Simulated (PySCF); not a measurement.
Gas-phase reaction: 5 CHF3 + C2H3 (vinyl) = 5 CF3 + 2 CH4

Method: PySCF energies (xtb for GFN2) plus ideal-gas RRHO corrections (1 bar). Table values come from the NASA 1993 polynomials. † marks an energy on the PBE0/def2-TZVP geometry and frequencies; other levels use their own. 6-31G* has spherical d functions here. Open shells (unrestricted): C2H3 (vinyl) (multiplicity 2), CF3 (multiplicity 2); the rest are closed-shell singlets. GFN2 has no spin-polarisation term. B3LYP is the form with VWN-RPA correlation. The harmonic model lacks anharmonicity and excited electronic states, which grow with temperature; levels with a mode under 35 cm⁻¹ are left out. The table's entry may be an old estimate for CHF3, C2H3 (vinyl), CF3 (not checked at source).

log10 K (1 bar standard state):

```
T (K)  table  B3LYP/6-31G*  BLYP/def2-TZVP†  GFN2-xTB  PBE/def2-SVP
-----  -----  ------------  ---------------  --------  ------------
600    -49.2         -43.8            -43.8     -57.7         -44.3
1200   -20.1         -17.5            -17.5     -24.5         -17.8
1400   -16.0         -13.7            -13.8     -19.8         -14.0
1600   -12.9         -10.9            -11.0     -16.3         -11.2
2500    -5.1          -4.0             -4.1      -7.6          -4.2
```
Ten kJ in ΔG° is worth 0.87 decades in K at 600 K and 0.21 at 2500 K.
